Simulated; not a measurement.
Scan of H2Si, triplet (an excited state: the ground state is a singlet): symmetric bend, bond length relaxed. Scanned: H-Si-H angle. Other coordinates (Si-H bond length) were minimised at PBE0/def2-TZVP.

The free coordinates were minimised at PBE0/def2-TZVP in PySCF; the energy column is full CI/cc-pVDZ, frozen core in the unnamed code, in kJ/mol.

```tsv
a / °	Si-H bond length / Å	E
171.64	1.464	92.2
165.82	1.469	79.2
156.48	1.477	54.9
146.01	1.481	30.0
141.26	1.482	20.7
131.41	1.484	6.5
122.26	1.485	0.0
114.59	1.487	0.1
109.95	1.489	2.9
102	1.492	12.6
91.97	1.497	34.8
85.04	1.503	57.3
75.11	1.512	100.7
66.93	1.520	146.9
```

The scan ran from 180.0 to 60.0; beyond the range shown the relaxed coordinates jump or full CI changes its symmetry label.
